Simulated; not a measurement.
C6H8 can be A, `CC=C=C=CC`, or B, `C1=C[C@H]2C[C@H]2C1`.

Computed with an electronic-structure code on PBE0-D4/def2-TZVP structures; ΔE is electronic, products minus reactants. CBS: MP2 limit from def2 TZ/QZ plus the TZ coupled-cluster correction, frozen cores. Functionals use def2-TZVPP. B3LYP here is the variant with VWN-RPA as its local correlation; programs differ in this.

**Question.** Which is lower in electronic energy at CCSD(T)/CBS, and by how much? (Estimate.)

**Answer.** The calculation gave: B, by 112.4 kJ/mol.

**Question.** Give E(B) − E(A) in kJ/mol with PBE-D4, B3LYP, MP2/def2-TZVPP, HF/def2-TZVPP, CCSD(T)/def2-TZVPP, r2SCAN-D4, PBE0-D4. (Best estimate.)

**Answer.** Computed: PBE-D4 -91.1, B3LYP -61.5, MP2/def2-TZVPP -132.0, HF/def2-TZVPP -95.9, CCSD(T)/def2-TZVPP -112.6, r2SCAN-D4 -93.5, PBE0-D4 -121.4. None reverses the order clearly.

Largest T1 diagnostic: 0.013.

The D4 term adds −11.7 kJ/mol with B3LYP and −5.7 kJ/mol with PBE0; it sums over pairs of atoms, weighted by their polarisabilities, and B3LYP, whose exchange is more repulsive, gets the larger term. In def2-TZVPP, CCSD(T) changes the Hartree–Fock value by −16.7 kJ/mol (the triples alone add +5.0 kJ/mol) and MP2 changes it by −36.1 kJ/mol.

Wall-clock times of runs on species here: CCSD(T)/def2-TZVPP single point (2 runs), 16 s to 24 min each. They ran on 2 to 4 threads of AMD EPYC 7R13 or Arm Neoverse N1, plus one NVIDIA H100 GPU for one of the runs. Shared hosts and GPUs; development build.
